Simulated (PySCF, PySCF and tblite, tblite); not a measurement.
# C2H3Cl3: conformers and averaged spectra, part 2 of 3

PySCF and tblite. Atoms count from 0.

### 12 Shieldings, conformer 2: PBE0/pcSseg-1 in cyclohexane

The job: settings as JSON, then the geometry in Å.

```
{"job": {"xc": "PBE0", "basis": "pcSseg-1", "solvent": "cyclohexane", "kind": "nmr", "pop": false}, "charge": 0, "multiplicity": 1}
Cl    -1.496100     1.031584     1.065740
C     -0.772637    -0.191354     0.012294
C      0.720254    -0.022746    -0.167242
Cl     1.584233    -0.203135     1.371460
Cl     1.108733     1.518695    -0.954947
H     -0.968524    -1.180488     0.450167
H     -1.258155    -0.127069    -0.971984
H      1.091254    -0.816075    -0.830052
```

Output:

```text
coarse grid: 8904 points
cycle   1  E = -1457.9293343726  dE =  5.106e-01  |g| = 3.968e-01  |ddm| = 2.567e+00
cycle   2  E = -1457.8754828232  dE =  5.385e-02  |g| = 6.393e-01  |ddm| = 9.920e-01
cycle   3  E = -1457.9726435127  dE = -9.716e-02  |g| = 3.607e-02  |ddm| = 5.715e-01
cycle   4  E = -1457.9729218265  dE = -2.783e-04  |g| = 1.764e-02  |ddm| = 6.246e-02
cycle   5  E = -1457.9729883258  dE = -6.650e-05  |g| = 1.990e-03  |ddm| = 1.866e-02
cycle   6  E = -1457.9729890819  dE = -7.561e-07  |g| = 7.897e-04  |ddm| = 2.983e-03
final grid: 73776 points
cycle   7  E = -1457.9997612720  dE = -2.646e-05  |g| = 6.437e-03  |ddm| = 1.548e-02
cycle   8  E = -1457.9997556205  dE =  5.651e-06  |g| = 7.357e-03  |ddm| = 1.025e-02
cycle   9  E = -1457.9997685492  dE = -1.293e-05  |g| = 1.572e-03  |ddm| = 6.946e-03
cycle  10  E = -1457.9997690571  dE = -5.079e-07  |g| = 2.202e-04  |ddm| = 1.599e-03
cycle  11  E = -1457.9997690680  dE = -1.098e-08  |g| = 5.118e-05  |ddm| = 1.988e-04
cycle  12  E = -1457.9997690686  dE = -5.941e-10  |g| = 1.242e-05  |ddm| = 5.238e-05
converged SCF energy = -1457.9997690686

GIAO shielding tensors (ppm)
atom      isotropic    diamagn.    paramagn.     s11        s22        s33       span
  0 Cl     892.730    1145.037    -252.307    762.807    831.621   1083.760    320.953
  1 C      125.082     245.397    -120.315    104.847    128.419    141.980     37.133
  2 C       99.645     243.994    -144.348     64.186    114.231    120.519     56.333
  3 Cl     693.561    1145.116    -451.555    384.890    661.845   1033.949    649.059
  4 Cl     693.245    1145.114    -451.869    384.133    661.546   1034.057    649.924
  5 H       27.478      27.425       0.053     21.861     26.606     33.968     12.107
  6 H       27.476      27.420       0.055     21.863     26.602     33.962     12.099
  7 H       25.289      27.447      -2.158     20.952     24.601     30.314      9.362
```

Wall time 6.9 s (1 thread of Arm Neoverse V2, shared host); peak memory 0.6 GiB.

In short: HOMO -8.75 eV, LUMO -0.34 eV; dipole 3.26 D.

### 13 Single-point energy, conformer 2: PBE0/def2-TZVP in cyclohexane

Changed since step 12:

```diff
@@ -1,2 +1,2 @@
-{"job": {"xc": "PBE0", "basis": "pcSseg-1", "solvent": "cyclohexane", "kind": "nmr", "pop": false}, "charge": 0, "multiplicity": 1}
+{"job": {"xc": "PBE0", "basis": "def2-TZVP", "solvent": "cyclohexane", "kind": "sp"}, "charge": 0, "multiplicity": 1}
 Cl    -1.496100     1.031584     1.065740
```

Output:

```text
coarse grid: 8904 points
cycle   1  E = -1458.1040761183  dE =  4.939e-01  |g| = 3.833e-01  |ddm| = 2.165e+00
cycle   2  E = -1458.0559537486  dE =  4.812e-02  |g| = 6.099e-01  |ddm| = 7.419e-01
cycle   3  E = -1458.1428267669  dE = -8.687e-02  |g| = 4.636e-02  |ddm| = 3.954e-01
cycle   4  E = -1458.1432509341  dE = -4.242e-04  |g| = 2.487e-02  |ddm| = 7.746e-02
cycle   5  E = -1458.1433851811  dE = -1.342e-04  |g| = 2.780e-03  |ddm| = 2.556e-02
cycle   6  E = -1458.1433866609  dE = -1.480e-06  |g| = 1.343e-03  |ddm| = 4.036e-03
final grid: 73776 points
cycle   7  E = -1458.1410969599  dE = -3.246e-05  |g| = 6.338e-03  |ddm| = 2.895e-02
cycle   8  E = -1458.1410909231  dE =  6.037e-06  |g| = 7.603e-03  |ddm| = 9.512e-03
cycle   9  E = -1458.1411044788  dE = -1.356e-05  |g| = 1.594e-03  |ddm| = 5.578e-03
cycle  10  E = -1458.1411049984  dE = -5.196e-07  |g| = 2.330e-04  |ddm| = 1.154e-03
cycle  11  E = -1458.1411050101  dE = -1.172e-08  |g| = 6.654e-05  |ddm| = 1.969e-04
cycle  12  E = -1458.1411050111  dE = -9.754e-10  |g| = 1.664e-05  |ddm| = 5.470e-05
converged SCF energy = -1458.1411050111
```

Wall time 6.8 s (1 thread of Arm Neoverse V2, shared host); peak memory 0.75 GiB.

Key values: HOMO -8.67 eV, LUMO -0.29 eV; dipole 3.07 D.

### 14 Boltzmann average: properties at PBE0/pcSseg-1 in cyclohexane

The job: settings as JSON, then the geometry in Å.

```
{"job": {"study": "conf", "smiles": "ClCC(Cl)Cl", "search": {"seed": 2033, "n_embed": 90, "ff_keep": 14, "window": 4.0, "nmax": 5, "temps": [250, 273.15, 298.15, 323.15, 373.15], "t_ref": 298.15, "order": 0.002, "geom": true}, "level": {"nmr": {"xc": "PBE0", "basis": "pcSseg-1", "solvent": "cyclohexane"}, "sp": {"xc": "PBE0", "basis": "def2-TZVP", "solvent": "cyclohexane"}}, "kind": "conf"}, "charge": 0, "multiplicity": 1}
Cl    -1.793929     1.213064     0.078018
C     -0.739078    -0.187589    -0.195056
C      0.680026     0.092936     0.250954
Cl     1.431055     1.372149    -0.715510
Cl     1.605531    -1.425143     0.137278
H     -1.134812    -1.032512     0.384734
H     -0.752616    -0.440481    -1.263504
H      0.712880     0.416990     1.298521
```

Output:

```text
conformer  sym    E(xTB)   E(DFT)   G(298.15 K)  weight  dipole/D
    1     C1      0.000    0.000    0.000   0.9306    1.490
    2     Cs      1.634    1.086    1.538   0.0694    3.066

mean shielding (ppm) by class
class atoms           250 K   273.15 K   298.15 K   323.15 K   373.15 K
  0 Cl 0            839.995    840.488    840.998    841.482    842.365
  1 C  1            128.392    128.362    128.329    128.299    128.244
  2 C  2            100.175     100.17    100.164     100.16    100.151
  3 Cl 3,4          688.997    689.038    689.081    689.121    689.195
  4 H  5,6           27.608     27.607     27.606     27.604     27.602
  5 H  7             25.727     25.723     25.718     25.714     25.707
```

Run time: 28 s. Hardware: 1 thread of Arm Neoverse V2, shared host. This counts the runs that the step sums up.

Against the first level, at 298 K (shieldings, ppm; largest changes first):

| atoms | PBE0/pcSseg-1 | PBE0/pcSseg-1 in cyclohexane | change |
| --- | --- | --- | --- |
| Cl0 | 832 | 841 | +9 |
| Cl3, Cl4 | 684 | 689 | +5 |
| C2 | 100.4 | 100.2 | -0.3 |
| H7 | 25.88 | 25.72 | -0.16 |
| H5, H6 | 27.75 | 27.61 | -0.14 |
| C1 | 128.4 | 128.3 | -0.1 |

Weights: from PBE0/def2-TZVP energies 1: 96 %, 2: 4 %; from PBE0/def2-TZVP in cyclohexane energies 1: 93 %, 2: 7 % (with a dispersion term where the level has one and the same thermal terms, so they don't follow from the SCF energies alone). Times: 28 s and 28 s.

### 15 Shieldings, conformer 1: PBE0/pcSseg-1 in chloroform

The job: settings as JSON, then the geometry in Å.

```
{"job": {"xc": "PBE0", "basis": "pcSseg-1", "solvent": "chloroform", "kind": "nmr", "pop": false}, "charge": 0, "multiplicity": 1}
Cl    -1.793929     1.213064     0.078018
C     -0.739078    -0.187589    -0.195056
C      0.680026     0.092936     0.250954
Cl     1.431055     1.372149    -0.715510
Cl     1.605531    -1.425143     0.137278
H     -1.134812    -1.032512     0.384734
H     -0.752616    -0.440481    -1.263504
H      0.712880     0.416990     1.298521
```

Output:

```text
coarse grid: 8904 points
cycle   1  E = -1457.9362234842  dE =  4.949e-01  |g| = 3.854e-01  |ddm| = 2.573e+00
cycle   2  E = -1457.8902331841  dE =  4.599e-02  |g| = 6.028e-01  |ddm| = 8.901e-01
cycle   3  E = -1457.9761075568  dE = -8.587e-02  |g| = 3.172e-02  |ddm| = 5.133e-01
cycle   4  E = -1457.9763205535  dE = -2.130e-04  |g| = 1.493e-02  |ddm| = 5.230e-02
cycle   5  E = -1457.9763668212  dE = -4.627e-05  |g| = 1.566e-03  |ddm| = 1.597e-02
cycle   6  E = -1457.9763672578  dE = -4.366e-07  |g| = 6.555e-04  |ddm| = 2.435e-03
final grid: 73776 points
cycle   7  E = -1458.0033522086  dE = -2.678e-05  |g| = 6.163e-03  |ddm| = 1.558e-02
cycle   8  E = -1458.0033478432  dE =  4.365e-06  |g| = 6.724e-03  |ddm| = 9.603e-03
cycle   9  E = -1458.0033586041  dE = -1.076e-05  |g| = 1.538e-03  |ddm| = 6.399e-03
cycle  10  E = -1458.0033590954  dE = -4.913e-07  |g| = 1.817e-04  |ddm| = 1.475e-03
cycle  11  E = -1458.0033591026  dE = -7.216e-09  |g| = 4.833e-05  |ddm| = 1.690e-04
cycle  12  E = -1458.0033591031  dE = -5.207e-10  |g| = 1.104e-05  |ddm| = 4.629e-05
converged SCF energy = -1458.0033591031

GIAO shielding tensors (ppm)
atom      isotropic    diamagn.    paramagn.     s11        s22        s33       span
  0 Cl     842.673    1145.317    -302.643    669.039    782.477   1076.504    407.466
  1 C      128.547     245.263    -116.717    100.338    130.615    154.688     54.350
  2 C       99.955     243.975    -144.020     58.943    115.220    125.700     66.757
  3 Cl     705.488    1145.254    -439.766    492.341    607.848   1016.274    523.933
  4 Cl     680.525    1145.352    -464.827    400.440    618.510   1022.626    622.186
  5 H       27.411      27.367       0.044     20.379     29.159     32.696     12.317
  6 H       27.598      27.053       0.545     22.473     28.157     32.163      9.689
  7 H       25.627      27.019      -1.392     21.728     25.546     29.605      7.877
```

Wall time 6.8 s (1 thread of Arm Neoverse V2, shared host); peak memory 0.62 GiB.

In short: HOMO -8.79 eV, LUMO -0.17 eV; dipole 1.76 D.

### 16 Single-point energy, conformer 1: PBE0/def2-TZVP in chloroform

Changed since step 15:

```diff
@@ -1,2 +1,2 @@
-{"job": {"xc": "PBE0", "basis": "pcSseg-1", "solvent": "chloroform", "kind": "nmr", "pop": false}, "charge": 0, "multiplicity": 1}
+{"job": {"xc": "PBE0", "basis": "def2-TZVP", "solvent": "chloroform", "kind": "sp"}, "charge": 0, "multiplicity": 1}
 Cl    -1.793929     1.213064     0.078018
```

Output:

```text
coarse grid: 8904 points
cycle   1  E = -1458.1116366121  dE =  4.777e-01  |g| = 3.712e-01  |ddm| = 2.166e+00
cycle   2  E = -1458.0711280827  dE =  4.051e-02  |g| = 5.723e-01  |ddm| = 6.404e-01
cycle   3  E = -1458.1468479376  dE = -7.572e-02  |g| = 4.082e-02  |ddm| = 3.585e-01
cycle   4  E = -1458.1471939057  dE = -3.460e-04  |g| = 1.981e-02  |ddm| = 5.993e-02
cycle   5  E = -1458.1472758578  dE = -8.195e-05  |g| = 2.069e-03  |ddm| = 1.869e-02
cycle   6  E = -1458.1472765166  dE = -6.588e-07  |g| = 1.178e-03  |ddm| = 2.745e-03
final grid: 73776 points
cycle   7  E = -1458.1450738311  dE = -3.156e-05  |g| = 6.323e-03  |ddm| = 2.917e-02
cycle   8  E = -1458.1450686168  dE =  5.214e-06  |g| = 7.327e-03  |ddm| = 9.215e-03
cycle   9  E = -1458.1450812790  dE = -1.266e-05  |g| = 1.563e-03  |ddm| = 5.385e-03
cycle  10  E = -1458.1450817757  dE = -4.968e-07  |g| = 2.073e-04  |ddm| = 1.102e-03
cycle  11  E = -1458.1450817846  dE = -8.839e-09  |g| = 6.622e-05  |ddm| = 1.614e-04
cycle  12  E = -1458.1450817856  dE = -9.825e-10  |g| = 1.383e-05  |ddm| = 4.954e-05
converged SCF energy = -1458.1450817856
```

Wall time 6.7 s (1 thread of Arm Neoverse V2, shared host); peak memory 0.74 GiB.

This run: HOMO -8.68 eV, LUMO -0.13 eV; dipole 1.68 D.

### 17 Shieldings, conformer 2: PBE0/pcSseg-1 in chloroform

The job: settings as JSON, then the geometry in Å.

```
{"job": {"xc": "PBE0", "basis": "pcSseg-1", "solvent": "chloroform", "kind": "nmr", "pop": false}, "charge": 0, "multiplicity": 1}
Cl    -1.496100     1.031584     1.065740
C     -0.772637    -0.191354     0.012294
C      0.720254    -0.022746    -0.167242
Cl     1.584233    -0.203135     1.371460
Cl     1.108733     1.518695    -0.954947
H     -0.968524    -1.180488     0.450167
H     -1.258155    -0.127069    -0.971984
H      1.091254    -0.816075    -0.830052
```

Output:

```text
coarse grid: 8904 points
cycle   1  E = -1457.9343662265  dE =  5.057e-01  |g| = 3.896e-01  |ddm| = 2.566e+00
cycle   2  E = -1457.8872447400  dE =  4.712e-02  |g| = 6.114e-01  |ddm| = 9.144e-01
cycle   3  E = -1457.9755773520  dE = -8.833e-02  |g| = 3.390e-02  |ddm| = 5.239e-01
cycle   4  E = -1457.9758208219  dE = -2.435e-04  |g| = 1.629e-02  |ddm| = 5.671e-02
cycle   5  E = -1457.9758764107  dE = -5.559e-05  |g| = 1.799e-03  |ddm| = 1.721e-02
cycle   6  E = -1457.9758770172  dE = -6.065e-07  |g| = 6.645e-04  |ddm| = 2.621e-03
final grid: 73776 points
cycle   7  E = -1458.0026392862  dE = -2.669e-05  |g| = 6.373e-03  |ddm| = 1.548e-02
cycle   8  E = -1458.0026342651  dE =  5.021e-06  |g| = 7.113e-03  |ddm| = 1.004e-02
cycle   9  E = -1458.0026463703  dE = -1.211e-05  |g| = 1.528e-03  |ddm| = 6.634e-03
cycle  10  E = -1458.0026468469  dE = -4.766e-07  |g| = 1.993e-04  |ddm| = 1.480e-03
cycle  11  E = -1458.0026468558  dE = -8.863e-09  |g| = 4.888e-05  |ddm| = 1.790e-04
cycle  12  E = -1458.0026468563  dE = -5.377e-10  |g| = 1.173e-05  |ddm| = 4.740e-05
converged SCF energy = -1458.0026468563

GIAO shielding tensors (ppm)
atom      isotropic    diamagn.    paramagn.     s11        s22        s33       span
  0 Cl     900.181    1145.170    -244.989    772.583    841.715   1086.246    313.663
  1 C      124.783     245.395    -120.612    104.263    128.646    141.440     37.177
  2 C       99.239     244.120    -144.881     63.785    113.761    120.171     56.386
  3 Cl     698.768    1145.201    -446.432    389.751    669.489   1037.065    647.314
  4 Cl     698.477    1145.199    -446.722    389.038    669.216   1037.177    648.139
  5 H       27.335      27.240       0.095     21.687     26.434     33.884     12.197
  6 H       27.333      27.236       0.097     21.689     26.431     33.878     12.190
  7 H       25.125      27.198      -2.074     20.780     24.390     30.205      9.425
```

Wall time 6.9 s (1 thread of Arm Neoverse V2, shared host); peak memory 0.62 GiB.

This run: HOMO -8.75 eV, LUMO -0.29 eV; dipole 3.61 D.

### 18 Single-point energy, conformer 2: PBE0/def2-TZVP in chloroform

Changed since step 17:

```diff
@@ -1,2 +1,2 @@
-{"job": {"xc": "PBE0", "basis": "pcSseg-1", "solvent": "chloroform", "kind": "nmr", "pop": false}, "charge": 0, "multiplicity": 1}
+{"job": {"xc": "PBE0", "basis": "def2-TZVP", "solvent": "chloroform", "kind": "sp"}, "charge": 0, "multiplicity": 1}
 Cl    -1.496100     1.031584     1.065740
```

Output:

```text
coarse grid: 8904 points
cycle   1  E = -1458.1089219647  dE =  4.892e-01  |g| = 3.757e-01  |ddm| = 2.164e+00
cycle   2  E = -1458.0674159758  dE =  4.151e-02  |g| = 5.812e-01  |ddm| = 6.668e-01
cycle   3  E = -1458.1455984993  dE = -7.818e-02  |g| = 4.343e-02  |ddm| = 3.633e-01
cycle   4  E = -1458.1459773763  dE = -3.789e-04  |g| = 2.267e-02  |ddm| = 6.723e-02
cycle   5  E = -1458.1460868376  dE = -1.095e-04  |g| = 2.426e-03  |ddm| = 2.178e-02
cycle   6  E = -1458.1460878959  dE = -1.058e-06  |g| = 1.199e-03  |ddm| = 3.138e-03
final grid: 73776 points
cycle   7  E = -1458.1437884244  dE = -3.261e-05  |g| = 6.356e-03  |ddm| = 2.907e-02
cycle   8  E = -1458.1437828738  dE =  5.551e-06  |g| = 7.465e-03  |ddm| = 9.212e-03
cycle   9  E = -1458.1437960017  dE = -1.313e-05  |g| = 1.545e-03  |ddm| = 5.409e-03
cycle  10  E = -1458.1437964833  dE = -4.816e-07  |g| = 2.151e-04  |ddm| = 1.080e-03
cycle  11  E = -1458.1437964930  dE = -9.714e-09  |g| = 6.570e-05  |ddm| = 1.703e-04
cycle  12  E = -1458.1437964940  dE = -9.586e-10  |g| = 1.475e-05  |ddm| = 5.094e-05
converged SCF energy = -1458.1437964940
```

Wall time 6.9 s (1 thread of Arm Neoverse V2, shared host); peak memory 0.75 GiB.

Key values: HOMO -8.67 eV, LUMO -0.25 eV; dipole 3.45 D.

### 19 Boltzmann average: properties at PBE0/pcSseg-1 in chloroform

The job: settings as JSON, then the geometry in Å.

```
{"job": {"study": "conf", "smiles": "ClCC(Cl)Cl", "search": {"seed": 2033, "n_embed": 90, "ff_keep": 14, "window": 4.0, "nmax": 5, "temps": [250, 273.15, 298.15, 323.15, 373.15], "t_ref": 298.15, "order": 0.002, "geom": true}, "level": {"nmr": {"xc": "PBE0", "basis": "pcSseg-1", "solvent": "chloroform"}, "sp": {"xc": "PBE0", "basis": "def2-TZVP", "solvent": "chloroform"}}, "kind": "conf"}, "charge": 0, "multiplicity": 1}
Cl    -1.793929     1.213064     0.078018
C     -0.739078    -0.187589    -0.195056
C      0.680026     0.092936     0.250954
Cl     1.431055     1.372149    -0.715510
Cl     1.605531    -1.425143     0.137278
H     -1.134812    -1.032512     0.384734
H     -0.752616    -0.440481    -1.263504
H      0.712880     0.416990     1.298521
```

Output:

```text
conformer  sym    E(xTB)   E(DFT)   G(298.15 K)  weight  dipole/D
    1     C1      0.000    0.000    0.000   0.8715    1.679
    2     Cs      1.634    0.682    1.134   0.1285    3.447

mean shielding (ppm) by class
class atoms           250 K   273.15 K   298.15 K   323.15 K   373.15 K
  0 Cl 0             848.93    849.507    850.064    850.559    851.399
  1 C  1            128.137      128.1    128.063    128.031    127.976
  2 C  2             99.877     99.869     99.863     99.856     99.846
  3 Cl 3,4          693.617    693.674    693.728    693.777    693.859
  4 H  5,6           27.486     27.484     27.483     27.481     27.479
  5 H  7             25.572     25.567     25.562     25.558      25.55
```

Run time: 27 s. Hardware: 1 thread of Arm Neoverse V2, shared host. This counts the runs that the step sums up.

Against the first level, at 298 K (shieldings, ppm; largest changes first):

```csv
atoms,PBE0/pcSseg-1,PBE0/pcSseg-1 in chloroform,change
Cl0,832,850,+18
"Cl3, Cl4",684,694,+10
C2,100.4,99.9,-0.6
C1,128.4,128.1,-0.3
H7,25.88,25.56,-0.32
"H5, H6",27.75,27.48,-0.26
```

Weights: from PBE0/def2-TZVP energies 1: 96 %, 2: 4 %; from PBE0/def2-TZVP in chloroform energies 1: 87 %, 2: 13 % (with a dispersion term where the level has one and the same thermal terms, so they don't follow from the SCF energies alone). Times: 28 s and 27 s.

### 20 Shieldings, conformer 1: PBE0/pcSseg-1 in acetone

The job: settings as JSON, then the geometry in Å.

```
{"job": {"xc": "PBE0", "basis": "pcSseg-1", "solvent": "acetone", "kind": "nmr", "pop": false}, "charge": 0, "multiplicity": 1}
Cl    -1.793929     1.213064     0.078018
C     -0.739078    -0.187589    -0.195056
C      0.680026     0.092936     0.250954
Cl     1.431055     1.372149    -0.715510
Cl     1.605531    -1.425143     0.137278
H     -1.134812    -1.032512     0.384734
H     -0.752616    -0.440481    -1.263504
H      0.712880     0.416990     1.298521
```

Output:

```text
coarse grid: 8904 points
cycle   1  E = -1457.9387503849  dE =  4.924e-01  |g| = 3.818e-01  |ddm| = 2.572e+00
cycle   2  E = -1457.8964654761  dE =  4.228e-02  |g| = 5.870e-01  |ddm| = 8.556e-01
cycle   3  E = -1457.9777724435  dE = -8.131e-02  |g| = 3.068e-02  |ddm| = 4.898e-01
cycle   4  E = -1457.9779716396  dE = -1.992e-04  |g| = 1.444e-02  |ddm| = 5.035e-02
cycle   5  E = -1457.9780146047  dE = -4.297e-05  |g| = 1.495e-03  |ddm| = 1.550e-02
cycle   6  E = -1457.9780150091  dE = -4.044e-07  |g| = 5.661e-04  |ddm| = 2.301e-03
final grid: 73776 points
cycle   7  E = -1458.0049931097  dE = -2.692e-05  |g| = 6.103e-03  |ddm| = 1.553e-02
cycle   8  E = -1458.0049891832  dE =  3.927e-06  |g| = 6.531e-03  |ddm| = 9.410e-03
cycle   9  E = -1458.0049993313  dE = -1.015e-05  |g| = 1.506e-03  |ddm| = 6.153e-03
cycle  10  E = -1458.0049998024  dE = -4.711e-07  |g| = 1.689e-04  |ddm| = 1.408e-03
cycle  11  E = -1458.0049998086  dE = -6.189e-09  |g| = 4.633e-05  |ddm| = 1.584e-04
cycle  12  E = -1458.0049998091  dE = -4.891e-10  |g| = 1.083e-05  |ddm| = 4.302e-05
converged SCF energy = -1458.0049998091

GIAO shielding tensors (ppm)
atom      isotropic    diamagn.    paramagn.     s11        s22        s33       span
  0 Cl     846.753    1145.384    -298.631    674.860    787.047   1078.351    403.492
  1 C      128.489     245.263    -116.774    100.232    130.495    154.740     54.509
  2 C       99.732     244.021    -144.289     58.906    115.079    125.212     66.306
  3 Cl     710.119    1145.317    -435.199    498.451    613.217   1018.688    520.238
  4 Cl     682.232    1145.379    -463.148    401.663    621.083   1023.948    622.286
  5 H       27.308      27.224       0.083     20.256     29.034     32.633     12.377
  6 H       27.536      26.975       0.561     22.385     28.105     32.118      9.733
  7 H       25.531      26.880      -1.349     21.643     25.419     29.531      7.888
```

Run time: 6.7 s. Hardware: 1 thread of Arm Neoverse V2, shared host; peak memory 0.62 GiB.

In short: HOMO -8.78 eV, LUMO -0.14 eV; dipole 1.91 D.

### 21 Single-point energy, conformer 1: PBE0/def2-TZVP in acetone

Changed since step 20:

```diff
@@ -1,2 +1,2 @@
-{"job": {"xc": "PBE0", "basis": "pcSseg-1", "solvent": "acetone", "kind": "nmr", "pop": false}, "charge": 0, "multiplicity": 1}
+{"job": {"xc": "PBE0", "basis": "def2-TZVP", "solvent": "acetone", "kind": "sp"}, "charge": 0, "multiplicity": 1}
 Cl    -1.793929     1.213064     0.078018
```

Output:

```text
coarse grid: 8904 points
cycle   1  E = -1458.1140075793  dE =  4.754e-01  |g| = 3.678e-01  |ddm| = 2.165e+00
cycle   2  E = -1458.0770119445  dE =  3.700e-02  |g| = 5.565e-01  |ddm| = 6.231e-01
cycle   3  E = -1458.1484498958  dE = -7.144e-02  |g| = 3.929e-02  |ddm| = 3.458e-01
cycle   4  E = -1458.1487717366  dE = -3.218e-04  |g| = 1.897e-02  |ddm| = 5.718e-02
cycle   5  E = -1458.1488465333  dE = -7.480e-05  |g| = 1.941e-03  |ddm| = 1.771e-02
cycle   6  E = -1458.1488471264  dE = -5.931e-07  |g| = 1.032e-03  |ddm| = 2.563e-03
final grid: 73776 points
cycle   7  E = -1458.1466376703  dE = -3.175e-05  |g| = 6.258e-03  |ddm| = 2.910e-02
cycle   8  E = -1458.1466330189  dE =  4.651e-06  |g| = 7.105e-03  |ddm| = 9.010e-03
cycle   9  E = -1458.1466449289  dE = -1.191e-05  |g| = 1.525e-03  |ddm| = 5.212e-03
cycle  10  E = -1458.1466454008  dE = -4.719e-07  |g| = 1.905e-04  |ddm| = 1.060e-03
cycle  11  E = -1458.1466454081  dE = -7.314e-09  |g| = 6.484e-05  |ddm| = 1.481e-04
cycle  12  E = -1458.1466454090  dE = -9.395e-10  |g| = 1.324e-05  |ddm| = 4.745e-05
converged SCF energy = -1458.1466454090
```

Wall time 6.8 s (1 thread of Arm Neoverse V2, shared host); peak memory 0.74 GiB.

Key values: HOMO -8.67 eV, LUMO -0.11 eV; dipole 1.84 D.

[end of part 2 of 3]
